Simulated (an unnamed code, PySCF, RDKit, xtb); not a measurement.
**NaNH2S: from the formula to a structure**

Given the formula NaNH2S and nothing else, which arrangement of the atoms is the most stable in the gas at 200 K, and what are its properties?

The funnel: GFN2-xTB relaxations, single points with a density functional, relaxations at B3LYP-D3(BJ)/def2-SVP, harmonic vibrations, and a last energy at a higher level. All values are calculated.

7 further runs of the same task are left out: 7 set aside as unsound or not needed.

**1. Possible bonding patterns**

A program enumerates the bonding patterns with one Lewis structure each (two rings at most, one unusual centre or charged pair), with their diastereomers. O–O, O–halogen and N–halogen bonds and N–N–N chains are not drawn. That gives 9 candidates.

| label | SMILES | spin |
| --- | --- | --- |
| c071 | [Na][NH]S | singlet |
| c083 | N=[SH][Na] | singlet |
| c192 | [Na][NH2+][S-] | singlet |
| c207 | [NaH-][NH+]=S | singlet |
| c269 | N=[S+][NaH-] | singlet |
| c702 | [NH2+]1[Na-][S]1 | singlet |
| c727 | [NH]1[Na-][SH+]1 | singlet |
| c831 | [NaH-][N+]#[SH] | singlet |
| c963 | N[S][Na] | singlet |

Candidates are built by distance geometry, with a force field where one applies, in up to four conformers (letters a to d). 10 starts with atoms placed at random are added, to find patterns that the rules miss.

**2. First filter: tight binding**

All 19 starts are relaxed the same way. One of them, c071a (enumerated, embedded by distance geometry and UFF), in full:

start.xyz

```xyz
5
c071a
N     -0.685709     0.390837     0.359120
Na    -2.639842     0.822164     1.200759
S     -0.540566     1.353089    -1.117674
H      0.020552     0.774162     1.032092
H     -0.931785     2.516850    -0.513232
```

Started as:

```sh
$ xtb start.xyz --gfn 2 --opt
```

The program printed (excerpt; [...] marks lines left out):

```text
* xtb version 6.7.1
[...]
          :  # basis functions                  20          :
[...]
          :  # electrons                        14          :
[...]
          :  Hamiltonian                  GFN2-xTB          :
[...]
          :  net charge                          0          :
          :  unpaired electrons                  0          :
[...]
   *** convergence criteria satisfied after 19 iterations ***
[...]
   *** GEOMETRY OPTIMIZATION CONVERGED AFTER 22 ITERATIONS ***
[...]
   *** convergence criteria satisfied after 3 iterations ***
[...]
         ::                     SUMMARY                     ::
         :::::::::::::::::::::::::::::::::::::::::::::::::::::
         :: total energy              -7.368563409406 Eh    ::
         :: gradient norm              0.000415029867 Eh/a0 ::
         :: HOMO-LUMO gap              0.668755969465 eV    ::
         ::.................................................::
         :: SCC energy                -7.405897874921 Eh    ::
         :: -> isotropic ES            0.085848684515 Eh    ::
         :: -> anisotropic ES         -0.006495493710 Eh    ::
         :: -> anisotropic XC          0.006830857829 Eh    ::
         :: -> dispersion             -0.001880017927 Eh    ::
         :: repulsion energy           0.037334465515 Eh    ::
         :: add. restraining           0.000000000000 Eh    ::
         :: total charge               0.000000000004 e     ::
         :::::::::::::::::::::::::::::::::::::::::::::::::::::
[...]
         7        2.0000           -0.3030664              -8.2469 (HOMO)
         8        0.0000           -0.2784900              -7.5781 (LUMO)
[...]
          | TOTAL ENERGY               -7.368563409406 Eh   |
          | GRADIENT NORM               0.000415029867 Eh/α |
          | HOMO-LUMO GAP               0.668755969465 eV   |
           -------------------------------------------------
[...]
```

Hardware: 1 thread of Arm Neoverse V1, shared host.

**3. What the search left**

16 of the 19 relaxations converged; 10 ended on a minimum already found. 6 distinct structures remain:

```
label             start      SMILES after     spin  energy (kcal/mol)           note
c702a  drawn and random          N[S][Na]  singlet                0.0  bonds changed
c963a             drawn          N[S][Na]  singlet                5.6               
c083a  drawn and random  [NH]1[Na][SH]1 ‡  singlet               19.1  bonds changed
 c948            random  [NH]1[NaH][S]1 ‡  singlet               28.2               
 c778            random  [NH]1[NaH][S]1 ‡  singlet               31.1               
 c882            random    [NaH][NH][S] ‡  singlet               35.6
```

‡ marks the bonded skeleton alone, with all bonds drawn single: no Lewis structure was assigned that passes a check against the bond lengths.

**4. Screening with a density functional**

A choice of the minima (the low ones first, few conformers of a pattern, up to a cap) and the lowest that fell apart get a single point at r2SCAN-D4/def2-SVP on the tight-binding geometry, and one at HF/STO-3G for comparison. The lowest singlets are also tried as triplets at the same geometry (label ending in t). The first, c702a:

input.yaml

```yaml
crystal:
  periodic: [false, false, false]
  atoms:
    - {symbol: "N", position_ang: [-1.031292, 0.980861, -0.411119]}
    - {symbol: Na, position_ang: [0.720466, 1.816414, 1.859198]}
    - {symbol: S, position_ang: [-1.656102, 1.357312, 1.203901]}
    - {symbol: H, position_ang: [-1.346189, 0.033965, -0.614018]}
    - {symbol: H, position_ang: [-1.538591, 1.589778, -1.050542]}
basis:
  gaussian: {orbitals: def2-SVP}
hamiltonian: {xc: r2scan, dispersion: d4}
scf: {lower_state_search: "off"}
```

Started as:

```sh
$ dft run input.yaml --threads 1 --pin off --max-ram 2610MiB --events-out events.jsonl --progress --plain --runs-dir runs
```

The program printed (excerpt; [...] marks lines left out):

```text
Warning: RAYON_NUM_THREADS=1 ignored (pool sized by the plan → 1); use --threads N
Functional definition: r2SCAN
  name "r2SCAN"
[...]
668 factors; their error is unknown
[...]
mean field -16765.71847349 eV, -616.1287896886 hartree, gradient 7.6e-6 eV, S^2 0.000000; 0 other end points of the search recorded, 0 dependent functions left out
reference -16765.71848949 eV, -616.1287902768 hartree; 18, 18 occupied and 39, 39 virtual orbitals, 668 factors
Total energy: -16765.73462040 eV, -616.1293830764 hartree
Checks for a lower state left out: stability, starts, cluster_reference, orbital_swaps, neighbouring_geometries, increment
```

Run time: 1.7 s. Hardware: 1 thread of Arm Neoverse V1, shared host.

Relative energies in kcal/mol, each column from its lowest structure that stays in one piece:

```csv
label,SMILES,spin,GFN2-xTB,HF/STO-3G,r2SCAN-D4/def2-SVP
c702a,N[S][Na],singlet,0.0,0.0,0.0
c963a,N[S][Na],singlet,5.6,16.4,8.4
c083a,[NH]1[Na][SH]1 ‡,singlet,19.1,16.5,20.0
c948,[NH]1[NaH][S]1 ‡,singlet,28.2,84.6,52.7
c702at,N[S][Na],triplet,–,–,53.8
c083at,[NH]1[Na][SH]1 ‡,triplet,–,–,78.4
```

‡ marks the bonded skeleton alone, with all bonds drawn single: no Lewis structure was assigned that passes a check against the bond lengths.

[end of part 1 of 3]
